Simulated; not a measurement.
Born–Oppenheimer molecular dynamics of BFH$_{3}$N (6 atoms, charge 0, multiplicity 1). It starts at the highest image of a converged band. Of that band: Neighbouring images differ by up to 1.8 eV, so the band resolves the path poorly. A vibrational analysis at the climbing image gives one clearly imaginary mode, 848i cm⁻¹: a first-order saddle point.

Theory: RKS B3LYP-D4/def2-SVP.

```json
{
 "ensemble": "NVE (velocity Verlet)",
 "time step": "0.5 fs",
 "steps asked": "200",
 "starting velocities drawn for": "300 K",
 "seed": "3603"
}
```

First frame:

```xyz
6
Properties=species:S:1:pos:R:3
B -0.448 -0.301 0.450
H 0.923 -0.076 0.790
F 1.330 0.414 -0.108
N -1.278 -0.074 -0.611
H -2.257 -0.342 -0.608
H -0.948 0.379 -1.460
```

Problem. How far do the bonds stretch over the last three quarters of this one trajectory? (Pairs bonded in most of those frames.)

Solution. 
| bond | mean (Å) | spread (Å) | shortest | longest |
| --- | --- | --- | --- | --- |
| B1–N4 | 1.372 | 0.031 | 1.32 | 1.42 |
| H2–F3 | 0.950 | 0.022 | 0.91 | 1.00 |
| N4–H5 | 1.018 | 0.009 | 1.00 | 1.04 |
| N4–H6 | 1.024 | 0.015 | 1.00 | 1.05 |

Mean temperature of the second half: 235 K. The conserved energy stayed within 0.12 meV per atom of its start (net change -0.002 meV per atom), so the integration is sound. A run of 0.1 ps of so small a system gives no equilibrium averages. The orbitals stay closed-shell, which can raise the energy where a bond breaks towards radicals; this wasn't checked here.

Run time: 4.2 min on 1 thread of Arm Neoverse V1, with other jobs on the host, peak memory 0.099 GiB.
